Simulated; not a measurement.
Insertion of a divalent centre (a silylene, a carbene or their kin)

Start structure (CH8Si2, singlet), relaxed at PBE0-D4/def2-TZVP:

Si1  (-1.052, 0.547, 0.955)
Si2  (1.286, 1.019, 1.016)
H3  (-0.302, -0.458, -0.695)
C4  (-0.907, -1.343, -0.994)
H5  (-1.222, 1.558, -0.174)
H6  (1.366, 2.317, 1.755)
H7  (1.976, 1.204, -0.294)
H8  (2.072, 0.021, 1.795)
H9  (-0.740, -2.170, -0.309)
H10  (-1.967, -1.114, -1.073)
H11  (-0.510, -1.582, -1.983)
(Å)

The step: Si₂H₄ ([SiH][SiH3]) + CH₄ → CH₈Si₂ ([CH3][SiH2][SiH3]); bonds formed: Si1–H3, Si1–C4; bonds broken: H3–C4. Basis: def2-TZVPP and def2-QZVPP; cores frozen in the correlated methods. Extrapolation: Hartree–Fock as exp(−7.88 √X), correlation as X^−2.97. Energies below are by CCSD(T) at an estimated basis limit (MP2 extrapolated from triple and quadruple zeta, plus CCSD(T) − MP2 in triple zeta).

Question: What are the electronic barrier and the energy of the step, from the start structure to the end structure? (Judge from chemistry; the value comes from the calculation.)

Answer: By the calculation: Barrier 83.7 kJ/mol; step energy -211.3 kJ/mol (downhill); reverse barrier, their difference, 295.0 kJ/mol. Barrier and step energy count from the start structure, the reverse barrier from the end structure.

The saddle point: One imaginary mode of 1098i cm⁻¹.
```json
{"pair": "Si1–H3", "start (Å)": "2.07", "saddle (Å)": "1.61", "end (Å)": "1.49"}
{"pair": "Si1–C4", "start (Å)": "2.72", "saddle (Å)": "2.09", "end (Å)": "1.88"}
{"pair": "H3–C4", "start (Å)": "1.11", "saddle (Å)": "1.52", "end (Å)": "2.77"}
```

Zero-point energy (harmonic, PBE0-D4): ZPE is 203.2 kJ/mol at the start and 197.9 kJ/mol at the saddle, so the barrier goes from 83.7 to 78.4 kJ/mol.

The T1 diagnostic stays at or below 0.014. The restricted Hartree–Fock reference is unstable towards an unrestricted one at one or more of these structures. The start structure is not quite a true minimum (one mode of 39i cm⁻¹).

Losses and insertions of silylenes and their heavier kin drive the gas-phase chemistry of silicon and germanium vapour deposition.

Labels in which every atom is bracketed show which atoms are joined, not bond orders.

For scale, one of the runs: CCSD(T)/def2-TZVPP, 227 basis functions, launched by `dft run in.yaml --threads 4 --pin off --events-out ev --progress --plain --max-ram 9574MiB`. The run took 29 s on 4 CPU threads of an Arm Neoverse V2 (shared host), with 3.5 GiB of host memory at its peak.
